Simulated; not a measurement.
System: hcp Co. Method: HSE06 (plane waves, PAW).

Run with plane-wave cutoff 500 eV, 12×12×6 k mesh (along the axes of the cell as run), Fermi–Dirac smearing 0.1 eV, spin-polarised with parallel moments, scalar-relativistic PAW data made under PBE.

Cell (relaxed with r²SCAN):

```cif
data_Co2
_chemical_formula_sum 'Co2'
_space_group_name_H-M_alt 'P 1'
_space_group_IT_number 1
_cell_length_a 2.47071
_cell_length_b 2.47071
_cell_length_c 4.02274
_cell_angle_alpha 90.000
_cell_angle_beta 90.000
_cell_angle_gamma 120.000
loop_
_space_group_symop_operation_xyz
  'x, y, z'
loop_
_atom_site_label
_atom_site_type_symbol
_atom_site_fract_x
_atom_site_fract_y
_atom_site_fract_z
_atom_site_occupancy
Co1 Co 0.33333 0.66667 0.25000 1
Co2 Co 0.66667 0.33333 0.75000 1
```

Question: Predict the magnetic moment per atom (the cell's total over its atoms).

Answer: 
- magnetic moment per atom (the cell's total over its atoms): 1.85 μB

The run finds no gap.

Note: the magnetic order was assumed, not searched for or taken from measurement; hybrids on metals are sensitive to the k mesh and can open a false gap; cell and atoms aren't relaxed at this level (pressure 3.2 GPa).

Moments are spin moments.

Computed values are for the static lattice.

The program is a first-principles code.
